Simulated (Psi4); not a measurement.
# doublet C3H5Cl+: levels of theory compared

We compute a comparison of 3 runs (U-wB97M-V/def2-SVP, U-wB97X-V/def2-SVP, UTPSSh/def2-SVP) of doublet C3H5Cl+. 

Program for the calculation: Psi4 1.11.

2 further runs of the same task are left out: 2 set aside as unsound or not needed. Runs told in other sessions of the task aren't counted.

## (1) The system as given

C3H5Cl+ has 9 atoms, charge +1, and is taken as a doublet. SMILES of the parent species: `C=C(C)Cl`. The shape is that of a PBE0-D4/def2-TZVP optimisation. That shape belongs to the parent species and isn't relaxed for this state.

Bond lengths: C1–C2 1.323 Å, C2–C3 1.486 Å, C2–Cl4 1.739 Å, C1–H5 1.081 Å, C1–H6 1.083 Å, C3–H7 1.093 Å, C3–H8 1.093 Å, C3–H9 1.091 Å. Some angles: C1–C2–C3 126.4°, C1–C2–Cl4 119.8°, C3–C2–Cl4 113.8°, C2–C1–H5 122.1°, C2–C1–H6 119.5°, C2–C3–H7 110.6°, C2–C3–H8 110.6°, C2–C3–H9 110.3°, H5–C1–H6 118.4°, H7–C3–H8 107.3°.

## (2) A single-point energy at U-wB97M-V/def2-SVP (run 1)

c3h5cl.xyz reads:

```xyz
9
C3H5Cl
C     -0.231310     1.302260    -0.474160
C     -0.190530    -0.019610    -0.427330
C      0.323140    -0.847030     0.695450
Cl    -0.777200    -0.951810    -1.773520
H     -0.621600     1.834610    -1.330690
H      0.135450     1.878140     0.367040
H     -0.459760    -1.507750     1.076110
H      1.148070    -1.480680     0.360190
H      0.673750    -0.208140     1.506920
```

calc.py reads:

```python
import psi4

psi4.set_memory('2200 MB')
psi4.set_num_threads(1)
psi4.core.set_output_file('run.log', False)

with open('c3h5cl.xyz') as f:
    atoms = ''.join(f.readlines()[2:])
geom = psi4.geometry('1 2\n' + atoms + 'symmetry c1')

psi4.set_options({
    'basis': 'def2-SVP',
    'reference': 'uks',
    'puream': True,
    'e_convergence': 1e-09,
    'd_convergence': 1e-08,
    'scf_type': 'pk',
    'dft_radial_points': 99,
    'dft_spherical_points': 590,
    'maxiter': 100,
})

energy_value = psi4.energy("wb97m-v")
print('E =', round(energy_value, 9))
for k, v in sorted(psi4.core.scalar_variables().items()):
    print(f'{k:45s} {v:18.10f}')
```

On the command line:

```sh
$ python calc.py
```

run.log:

```text
[...]
  Running in c1 symmetry.
[...]
  Nuclear repulsion =  149.772381424033114
[...]
  Multiplicity = 2
[...]
  Nalpha       = 20
  Nbeta        = 19
[...]
    Number of basis functions: 85
[...]
   @UKS iter   1:  -576.70175166314937    3.15563e-02   5.49763e-03 ADIIS/DIIS
[...]
   @UKS iter  15:  -576.83614472851662   -3.97904e-12   5.67306e-09 DIIS
[...]
   @S^2 Observed:                7.559523032E-01
[...]
    Orbital Energies [Eh]
    ---------------------
    Alpha Occupied:
       1A   -102.111696     2A    -10.710239     3A    -10.661202
       4A    -10.578073     5A     -9.911101     6A     -7.621859
       7A     -7.619049     8A     -7.611405     9A     -1.268062
      10A     -1.152332    11A     -1.060975    12A     -0.904885
      13A     -0.842374    14A     -0.811248    15A     -0.780094
      16A     -0.720936    17A     -0.709082    18A     -0.689598
      19A     -0.649114    20A     -0.629620
    Alpha Virtual:
      21A     -0.184049    22A     -0.103407    23A     -0.045444
      24A     -0.009822    25A      0.006890    26A      0.032515
[...]
  @UKS Final Energy:  -576.83614472851662
   => Energetics <=
    Nuclear Repulsion Energy =            149.7723814240331137
    One-Electron Energy =               -1078.5991441936816955
    Two-Electron Energy =                 386.0053284089935914
    DFT Exchange-Correlation Energy =     -34.1720943343411889
    Empirical Dispersion Energy =           0.0000000000000000
    VV10 Nonlocal Energy =                  0.1573839664794841
    Total Energy =                       -576.8361447285166150
  UHF NO Occupations:
  HONO-2 :   18  A 1.9997292
  HONO-1 :   19  A 1.9975869
[...]
 Multipole Moments:
 ------------------------------------------------------------------------------------
     Multipole            Electronic (a.u.)      Nuclear  (a.u.)        Total (a.u.)
 ------------------------------------------------------------------------------------
 L = 1.  Multiply by 2.5417464519 to convert [e a0] to [Debye]
 Dipole X            :         -2.5264666            2.8962868            0.3698202
 Dipole Y            :         -1.6900594            2.7217043            1.0316448
 Dipole Z            :         -5.7178576            6.5806737            0.8628161
 Magnitude           :                                                    1.3948153
[...]
```

The script printed:

```text
E = -576.836144729
CURRENT ENERGY                                   -576.8361447285
CURRENT REFERENCE ENERGY                         -576.8361447285
DD SOLVATION ENERGY                                 0.0000000000
DFT FUNCTIONAL TOTAL ENERGY                      -576.8361447285
DFT TOTAL ENERGY                                 -576.8361447285
DFT VV10 ENERGY                                     0.1573839665
DFT XC ENERGY                                     -34.1720943343
GRID ELECTRONS ALPHA                               20.0000003364
GRID ELECTRONS BETA                                19.0000003162
GRID ELECTRONS TOTAL                               39.0000006526
NUCLEAR REPULSION ENERGY                          149.7723814240
ONE-ELECTRON ENERGY                             -1078.5991441937
PCM POLARIZATION ENERGY                             0.0000000000
PE ENERGY                                           0.0000000000
SCF ITERATION ENERGY                             -576.8361447285
SCF ITERATIONS                                     15.0000000000
SCF TOTAL ENERGY                                 -576.8361447285
TWO-ELECTRON ENERGY                               386.0053284090
XC GRID RADIAL POINTS                              99.0000000000
XC GRID SPHERICAL POINTS                          590.0000000000
XC GRID TOTAL POINTS                           492477.0000000000
```

It took 3.3 min on 1 thread of AMD EPYC 9R45 (Zen 5), shared host; peak memory 1.3 GiB.

## (3) A single-point energy at U-wB97X-V/def2-SVP (run 2)

calc.in reads:

```
memory 2200 MB

molecule mol {
  1 2
  C     -0.231310     1.302260    -0.474160
  C     -0.190530    -0.019610    -0.427330
  C      0.323140    -0.847030     0.695450
  Cl    -0.777200    -0.951810    -1.773520
  H     -0.621600     1.834610    -1.330690
  H      0.135450     1.878140     0.367040
  H     -0.459760    -1.507750     1.076110
  H      1.148070    -1.480680     0.360190
  H      0.673750    -0.208140     1.506920
  units angstrom
  symmetry c1
  no_reorient
  no_com
}

set reference uks
set puream true
set e_convergence 1e-09
set d_convergence 1e-08
set scf_type pk
set dft_radial_points 99
set dft_spherical_points 590
set maxiter 100

energy('wb97x-v/def2-SVP')
```

On the command line:

```sh
$ psi4 calc.in calc.out -n 1
```

calc.out:

```text
[...]
  Running in c1 symmetry.
[...]
  Nuclear repulsion =  149.772381424033114
[...]
  Multiplicity = 2
[...]
  Nalpha       = 20
  Nbeta        = 19
[...]
    Number of basis functions: 85
[...]
   @UKS iter   1:  -576.69678321040317   -2.92586e-03   5.25831e-03 DIIS/ADIIS
[...]
   @UKS iter  15:  -576.82069454820453   -5.68434e-12   6.99790e-09 DIIS
[...]
   @S^2 Observed:                7.565487120E-01
[...]
    Orbital Energies [Eh]
    ---------------------
    Alpha Occupied:
       1A   -101.762702     2A    -10.637220     3A    -10.589008
       4A    -10.504852     5A     -9.826313     6A     -7.587416
       7A     -7.583215     8A     -7.575505     9A     -1.280853
      10A     -1.163970    11A     -1.073728    12A     -0.914524
      13A     -0.850018    14A     -0.818601    15A     -0.788615
      16A     -0.728315    17A     -0.716251    18A     -0.698045
      19A     -0.655601    20A     -0.637867
    Alpha Virtual:
      21A     -0.182950    22A     -0.097962    23A     -0.029168
      24A      0.006927    25A      0.022359    26A      0.048510
[...]
  @UKS Final Energy:  -576.82069454820453
   => Energetics <=
    Nuclear Repulsion Energy =            149.7723814240331137
    One-Electron Energy =               -1078.6068799340812348
    Two-Electron Energy =                 385.3577329166445793
    DFT Exchange-Correlation Energy =     -33.5013542724056848
    Empirical Dispersion Energy =           0.0000000000000000
    VV10 Nonlocal Energy =                  0.1574253176047030
    Total Energy =                       -576.8206945482045285
  UHF NO Occupations:
  HONO-2 :   18  A 1.9997095
  HONO-1 :   19  A 1.9972770
[...]
 Multipole Moments:
 ------------------------------------------------------------------------------------
     Multipole            Electronic (a.u.)      Nuclear  (a.u.)        Total (a.u.)
 ------------------------------------------------------------------------------------
 L = 1.  Multiply by 2.5417464519 to convert [e a0] to [Debye]
 Dipole X            :         24.1255281          -24.4316833           -0.3061551
 Dipole Y            :         25.0376787          -24.6625700            0.3751087
 Dipole Z            :         54.8964477          -55.5702502           -0.6738025
 Magnitude           :                                                    0.8297272
[...]
```

Wall time 2.5 min (1 thread of AMD EPYC 9R45 (Zen 5), shared host); peak memory 1.4 GiB.

## (4) Energy and forces at UTPSSh/def2-SVP (run 3)

calc.dat reads:

```
memory 2200 MB

molecule geom {
  1 2
  C     -0.231310     1.302260    -0.474160
  C     -0.190530    -0.019610    -0.427330
  C      0.323140    -0.847030     0.695450
  Cl    -0.777200    -0.951810    -1.773520
  H     -0.621600     1.834610    -1.330690
  H      0.135450     1.878140     0.367040
  H     -0.459760    -1.507750     1.076110
  H      1.148070    -1.480680     0.360190
  H      0.673750    -0.208140     1.506920
  symmetry c1
  no_reorient
  no_com
}

set {
  basis def2-SVP
  reference uks
  puream true
  e_convergence 1e-09
  d_convergence 1e-08
  scf_type pk
  dft_radial_points 99
  dft_spherical_points 590
  maxiter 100
}

energy_value, wavefunction = gradient("tpssh", return_wfn=True)
```

On the command line:

```sh
$ psi4 -i calc.dat -o calc.out -n 1
```

calc.out, cut to the lines that bear on the results:

```text
[...]
  Running in c1 symmetry.
[...]
  Nuclear repulsion =  149.772381424033114
[...]
  Multiplicity = 2
[...]
  Nalpha       = 20
  Nbeta        = 19
[...]
    Number of basis functions: 85
[...]
   @UKS iter   1:  -576.55642373049091    3.63208e-01   9.36203e-03 ADIIS/DIIS
[...]
   @UKS iter  14:  -576.96093491280999   -4.77485e-12   7.26751e-09 DIIS
[...]
   @S^2 Observed:                7.543471133E-01
[...]
  @UKS Final Energy:  -576.96093491280999
   => Energetics <=
    Nuclear Repulsion Energy =            149.7723814240331137
    One-Electron Energy =               -1078.7522379378683581
    Two-Electron Energy =                 393.6384753518466937
    DFT Exchange-Correlation Energy =     -41.6195537508213604
    Empirical Dispersion Energy =           0.0000000000000000
    VV10 Nonlocal Energy =                  0.0000000000000000
    Total Energy =                       -576.9609349128098756
  UHF NO Occupations:
  HONO-2 :   18  A 1.9994687
  HONO-1 :   19  A 1.9987369
[...]
 Multipole Moments:
[...]
  -Total Gradient:
     Atom            X                  Y                   Z
    ------   -----------------  -----------------  -----------------
       1        0.004705628369    -0.075932593413     0.007980568710
       2        0.000059846761     0.111171919038     0.003904968968
       3        0.000508889093    -0.015736653609     0.000467602620
       4       -0.004970669676    -0.017957023335    -0.011744566379
       5        0.003328722182    -0.005614373507     0.007270100788
       6       -0.002724689850    -0.005316759461    -0.006283701504
       7        0.005849895534     0.006136950508    -0.001036807435
       8       -0.004878027784     0.005961094126     0.003731092402
       9       -0.001879799271    -0.002714957083    -0.004289780843
[...]
```

It took 86 s on 1 thread of AMD EPYC 9R45 (Zen 5), shared host; peak memory 1.2 GiB.

## (5) All runs side by side

```tsv
run	level	task	energy (Eh)	HOMO energy (eV)	LUMO energy (eV)	⟨S²⟩	wall time
1	U-wB97M-V/def2-SVP	energy	-576.836145	-17.13	-9.69	0.756	3.3 min
2	U-wB97X-V/def2-SVP	energy	-576.820695	-17.36	-9.69	0.757	2.5 min
3	UTPSSh/def2-SVP	gradient	-576.960935	-14.40	-12.19	0.754	86 s
```

## (6) Summary of results

| quantity | value |
| --- | --- |
| run 3: total energy | -576.96093 Eh |
| run 3: HOMO energy (highest over α and β) | -14.40 eV |
| run 3: LUMO energy (lowest over α and β) | -12.19 eV |
| run 3: ⟨S²⟩ | 0.754 |
| run 3: largest force on an atom | 5.720 eV/Å |

**Reading.** Totals of different functionals can't be ranked against each other. All runs together took 7.2 min, the longest 3.3 min.
